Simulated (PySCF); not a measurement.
# `C=C[C@H](O)CC`, C5H10O

Geometry:
```
atom   x (Å)   y (Å)   z (Å)
  C1  -1.752  -1.114  -1.113
  C2  -0.840  -0.142  -1.152
  C3  -0.244   0.530   0.050
  O4  -0.436   1.927  -0.023
  C5   1.258   0.301   0.158
  C6   1.643  -1.142   0.426
  H7  -2.129  -1.501  -0.160
  H8  -2.152  -1.566  -2.024
  H9  -0.476   0.237  -2.116
 H10  -0.725   0.112   0.960
 H11  -1.378   2.086  -0.144
 H12   1.726   0.666  -0.772
 H13   1.623   0.960   0.963
 H14   2.735  -1.254   0.497
 H15   1.288  -1.810  -0.374
 H16   1.211  -1.504   1.373
```

Computed, not measured: quadratic response CAM-B3LYP/def2-TZVPD first hyperpolarisability, Taylor convention, gas phase (PySCF). Geometry: PBE0-D3(BJ)/def2-SVP.

Task: Give the tensor of the second harmonic β(−2ω;ω,ω) at 1907 nm in the axes of these coordinates.

Result: In au, Taylor convention; rows are the first index (the induced dipole):
|  | xx | yy | zz | xy | xz | yz |
| --- | --- | --- | --- | --- | --- | --- |
| x | +27.1 | +12.5 | +8.7 | +3.8 | +12.3 | +6.1 |
| y | +3.7 | +37.9 | +12.4 | +12.7 | +6.1 | +3.4 |
| z | +12.1 | +3.2 | +8.3 | +6.1 | +8.9 | +12.4 |

Norm of βᵢ = ⅓ Σⱼ (βᵢⱼⱼ + βⱼᵢⱼ + βⱼⱼᵢ): 76.5 au, hyper-Rayleigh value 29.0 au.

The PySCF run behind this (16 atoms in its input) needed 64 s of wall time on one thread of Intel Xeon Platinum 8488C, with a peak memory of 1.2 GiB. The host was shared with other jobs.
